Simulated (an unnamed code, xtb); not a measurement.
System: C2H4O (charge 0, singlet). SMILES: C(C)=O

Atoms: O1, C2, H3, C4, H5, H6, H7. Bonds: O1-C2, C2-H3, C2-C4, C4-H5, C4-H6, C4-H7.

Optimised bond lengths (Å) and angles (degrees) at several levels: GFN1-xTB with xtb; GFN2-xTB with xtb; HF/def2-TZVP with the unnamed code; PBE/def2-TZVP with the unnamed code; B3LYP-D3(BJ)/def2-TZVP with the unnamed code; PBE0/def2-TZVP with the unnamed code; MP2/def2-TZVP with the unnamed code.

```tsv
coordinate	GFN1-xTB	GFN2-xTB	HF/def2-TZVP	PBE/def2-TZVP	B3LYP-D3(BJ)/def2-TZVP	PBE0/def2-TZVP	MP2/def2-TZVP
O1-C2	1.197	1.197	[?]	1.213	1.203	1.200	1.213
C2-H3	1.112	1.109	[?]	1.123	1.111	1.113	1.108
C2-C4	1.502	1.495	[?]	1.503	1.500	1.494	1.498
C4-H5	1.088	1.087	[?]	1.096	1.088	1.089	1.088
C4-H6	1.090	1.089	[?]	1.102	1.094	1.095	1.093
O1-C2-H3	122.2	121.0	[?]	120.3	120.2	120.2	120.1
O1-C2-C4	124.1	125.7	[?]	124.9	124.8	124.8	124.5
H3-C2-C4	113.7	113.4	[?]	114.8	115.0	115.0	115.4
C2-C4-H5	110.6	110.8	[?]	111.2	110.9	110.9	110.7
C2-C4-H6	109.1	109.2	[?]	109.4	109.4	109.4	109.4
```

Q: Fill in the missing entries.

A: 
- O1-C2, HF/def2-TZVP: 1.181
- C2-H3, HF/def2-TZVP: 1.098
- C2-C4, HF/def2-TZVP: 1.501
- C4-H5, HF/def2-TZVP: 1.080
- C4-H6, HF/def2-TZVP: 1.086
- O1-C2-H3, HF/def2-TZVP: 120.1
- O1-C2-C4, HF/def2-TZVP: 124.7
- H3-C2-C4, HF/def2-TZVP: 115.2
- C2-C4-H5, HF/def2-TZVP: 110.7
- C2-C4-H6, HF/def2-TZVP: 109.4
